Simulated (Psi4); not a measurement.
# BH2O (SMILES B[O]) at U-wB97X/def2-TZVPPD

Aim: the vertical doublet–quartet gap of BH2O at U-wB97X/def2-TZVPPD, from 2 runs. 

The calculation is run with Psi4 1.11.

3 further runs of the same task are left out: 3 set aside as unsound or not needed.

## Step 1: The molecule

The species is BH2O (4 atoms), meant as a doublet with charge 0. As SMILES, `B[O]`. The coordinates come from a PBE0-D4/def2-TZVP relaxation.

Bond lengths: B1–O2 1.281 Å, B1–H3 1.211 Å, B1–H4 1.211 Å. Angles: O2–B1–H3 119.9°, O2–B1–H4 119.9°, H3–B1–H4 120.2°.

## Step 2: Energy and gradient at U-wB97X/def2-TZVPPD

The input, bh2o.in:

```
memory 1.6 GB

molecule {
  0 2
  B
  O 1 1.281246
  H 1 1.211128 2 119.88052
  H 1 1.211253 3 120.24942 2 179.9998
  symmetry c1
  no_reorient
  no_com
}

set {
  basis                def2-TZVPPD
  reference            uks
  puream               true
  e_convergence        1e-09
  d_convergence        1e-08
  scf_type             pk
  dft_radial_points    99
  dft_spherical_points 590
  maxiter              200
}

gradient("wb97x")
```

On the command line:

```bash
$ psi4 -n 1 bh2o.in bh2o.out
```

bh2o.out:

```text
[...]
  Running in c1 symmetry.
[...]
  Nuclear repulsion =   25.066185074059344
[...]
  Multiplicity = 2
[...]
  Nalpha       = 8
  Nbeta        = 7
[...]
    Number of basis functions: 111
[...]
   @UKS iter   1:  -101.10245181124277   -7.23815e-01   5.32302e-03 ADIIS/DIIS
[...]
   @UKS iter  13:  -101.25337291750886   -1.78062e-11   5.94313e-09 DIIS
[...]
   @S^2 Observed:                7.586814014E-01
[...]
    Orbital Energies [Eh]
    ---------------------
    Alpha Occupied:
       1A    -19.264363     2A     -6.863786     3A     -1.163196
       4A     -0.638004     5A     -0.588217     6A     -0.544157
       7A     -0.507634     8A     -0.431443
    Alpha Virtual:
       9A      0.057802    10A      0.059457    11A      0.104707
      12A      0.115902    13A      0.142994    14A      0.145457
      15A      0.156613    16A      0.172928    17A      0.174147
      18A      0.216926    19A      0.218188    20A      0.254356
      21A      0.260905    22A      0.292820    23A      0.314385
      24A      0.333345    25A      0.337685    26A      0.355042
[...]
  @UKS Final Energy:  -101.25337291750886
   => Energetics <=
    Nuclear Repulsion Energy =             25.0661850740593444
    One-Electron Energy =                -187.0921908552874413
    Two-Electron Energy =                  70.0875006235280296
    DFT Exchange-Correlation Energy =      -9.3148677598087861
    Empirical Dispersion Energy =           0.0000000000000000
    VV10 Nonlocal Energy =                  0.0000000000000000
    Total Energy =                       -101.2533729175088553
[...]
 Multipole Moments:
 ------------------------------------------------------------------------------------
     Multipole            Electronic (a.u.)      Nuclear  (a.u.)        Total (a.u.)
 ------------------------------------------------------------------------------------
 L = 1.  Multiply by 2.5417464519 to convert [e a0] to [Debye]
 Dipole X            :          0.0000037           -0.0000033            0.0000004
 Dipole Y            :          0.0002270           -0.0001978            0.0000291
 Dipole Z            :          1.1652340           -1.7401977           -0.5749637
 Magnitude           :                                                    0.5749637
[...]
  -Total Gradient:
     Atom            X                  Y                   Z
    ------   -----------------  -----------------  -----------------
       1        0.000000236474     0.000042102547     0.009598815367
       2       -0.000000072073    -0.000001028515    -0.005890626121
       3       -0.000000079629     0.001134776288    -0.001829074438
       4       -0.000000084524    -0.001175866936    -0.001850900217
[...]
```

Wall time 41 s (1 thread of Intel Xeon Platinum 8375C at 2.90GHz (Ice Lake), shared host); peak memory 0.77 GiB.

## Step 3: The quartet

The input, job.in:

```
memory 1600 MB

molecule geom {
  0 4
  B     -0.001100    -0.010300    -0.015100
  O      1.025300    -0.340800     0.676900
  H     -1.052600    -0.587700     0.151600
  H      0.083900     0.878500    -0.833600
  units angstrom
  symmetry c1
  no_reorient
  no_com
}

set {
  basis def2-TZVPPD
  reference uks
  puream true
  e_convergence 1e-09
  d_convergence 1e-08
  scf_type pk
  dft_radial_points 99
  dft_spherical_points 590
  maxiter 200
}

result, w = gradient('wb97x', return_wfn=True)
oeprop(w, 'DIPOLE', 'QUADRUPOLE', 'LOWDIN_CHARGES', title='WB97X')
```

On the command line:

```bash
$ psi4 job.in job.out -n 1
```

job.out:

```text
[...]
  Running in c1 symmetry.
[...]
  Nuclear repulsion =   25.066185915136668
[...]
  Multiplicity = 4
[...]
  Nalpha       = 9
  Nbeta        = 6
[...]
    Number of basis functions: 111
[...]
   @UKS iter   1:  -100.87128721257514   -4.92650e-01   3.58567e-03 DIIS/ADIIS
[...]
   @UKS iter  20:  -100.94533221777709    1.22640e-11   7.52063e-09 DIIS
[...]
   @S^2 Observed:                3.764017510E+00
[...]
    Orbital Energies [Eh]
    ---------------------
    Alpha Occupied:
       1A    -19.335634     2A     -6.870074     3A     -1.229890
       4A     -0.721256     5A     -0.628227     6A     -0.621271
       7A     -0.571460     8A     -0.474930     9A     -0.215173
    Alpha Virtual:
      10A      0.051189    11A      0.091170    12A      0.106868
      13A      0.128169    14A      0.133370    15A      0.146013
      16A      0.163482    17A      0.167927    18A      0.199798
      19A      0.211776    20A      0.245668    21A      0.253150
      22A      0.277102    23A      0.307391    24A      0.323184
      25A      0.327645    26A      0.339429    27A      0.347885
[...]
  @UKS Final Energy:  -100.94533221777709
   => Energetics <=
    Nuclear Repulsion Energy =             25.0661859151366677
    One-Electron Energy =                -186.2959501781369909
    Two-Electron Energy =                  69.5538963657798632
    DFT Exchange-Correlation Energy =      -9.2694643205566187
    Empirical Dispersion Energy =           0.0000000000000000
    VV10 Nonlocal Energy =                  0.0000000000000000
    Total Energy =                       -100.9453322177770929
[...]
  -Total Gradient:
     Atom            X                  Y                   Z
    ------   -----------------  -----------------  -----------------
       1        0.112307240452    -0.036256803856     0.075806976739
       2       -0.102229593976     0.032929771033    -0.068934477571
       3        0.004649247280     0.014005399843    -0.011684763579
       4       -0.014561419036    -0.010731695753     0.004923870989
[...]
 Multipole Moments:
 ------------------------------------------------------------------------------------
     Multipole            Electronic (a.u.)      Nuclear  (a.u.)        Total (a.u.)
 ------------------------------------------------------------------------------------
 L = 1.  Multiply by 2.5417464519 to convert [e a0] to [Debye]
 Dipole X            :        -13.6911967           13.6593184           -0.0318783
 Dipole Y            :          4.7098259           -4.6999378            0.0098880
 Dipole Z            :         -8.8229129            8.8017774           -0.0211356
 Magnitude           :                                                    0.0395058
 L = 2.  Multiply by 1.3450342976 to convert [e a0^2] to [Debye ang]
 Quadrupole XX       :        -42.8496504           34.0141523           -8.8354981
 Quadrupole XY       :          8.1331076           -7.5099568            0.6231508
[...]
```

Wall time 52 s (1 thread of Intel Xeon Platinum 8375C at 2.90GHz (Ice Lake), shared host); peak memory 0.77 GiB.

## Step 4: Outcome

Level: U-wB97X/def2-TZVPPD.

```
                                        quantity          value
                           doublet: total energy  -101.25337 Eh
                          doublet: dipole moment         1.46 D
     doublet: HOMO energy (highest over α and β)      -11.74 eV
      doublet: LUMO energy (lowest over α and β)       -2.27 eV
                                   doublet: ⟨S²⟩          0.759
               doublet: largest force on an atom     0.494 eV/Å
                           quartet: total energy  -100.94533 Eh
                          quartet: dipole moment         0.10 D
     quartet: HOMO energy (highest over α and β)       -5.86 eV
                                   quartet: ⟨S²⟩          3.764
               quartet: largest force on an atom     7.213 eV/Å
vertical energy of the quartet above the doublet       8.382 eV
```

At this shape the quartet lies 8.38 eV (193 kcal/mol) above the doublet. The largest force (doublet) is 0.49 eV/Å: the shape isn't a stationary point for this species at this level.
